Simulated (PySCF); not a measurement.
Species: C4H11N.
Numbering: `[CH3:1][C:2]([CH3:3])([CH3:4])[NH2:5]` (hydrogens: H6, H7, H8 on C1; H9, H10, H11 on C3; H12, H13, H14 on C4; H15, H16 on N5)

Computed with PBE0-D3(BJ)/def2-TZVP geometry optimisation, gas phase (PySCF).

(1) Give the optimised bond lengths and angles.

Results:

(1) 
| bond | length (Å) | order |
| --- | --- | --- |
| C1–C2, C2–C3, C2–C4 | 1.525 | single |
| C2–N5 | 1.465 | single |
| C1–H6 and 8 like bonds | 1.093 | single |
| N5–H15, N5–H16 | 1.014 | single |

Bonds in one row agree within 0.01 Å and their mean is given. Orders are formal, as drawn. A selection of angles:
| angle | degrees |
| --- | --- |
| C2–C1–H6 | 110.6 |
| H6–C1–H7 | 107.9 |
| C1–C2–C3 | 109.8 |
| C1–C2–N5 | 112.4 |
| C3–C2–N5 | 107.4 |
| C2–C3–H10 | 110.3 |
| H10–C3–H11 | 108.9 |
| C2–N5–H15 | 109.9 |
| H15–N5–H16 | 106.6 |

Of the pairs four or more bonds apart, H13···H16 is among the closest relative to their van der Waals radii: 2.46 Å, 102 % of the sum of Bondi's values. N5 (primary amine nitrogen) is pyramidal (angles 109.9°, 109.9° and 106.6°, sum 326.4°, 0.39 Å off the plane of its three neighbours).

Point group: Cs (tolerance 0.08 Å). Not checked by PBE0-D3(BJ)/def2-TZVP frequencies.

Conformer computed: `[CH3:1][C:2]([CH3:3])([CH3:4])[NH2:5]`: H–N5–C2–C1 -58°, H–N5–C2–C1 59°.

Time and hardware: the PBE0-D3(BJ)/def2-TZVP geometry optimisation behind this (16 atoms in its input) needed 2.2 min on one thread of Intel Xeon 6975P-C, with a peak memory of 1.1 GiB. The host was shared, so the time is rough.
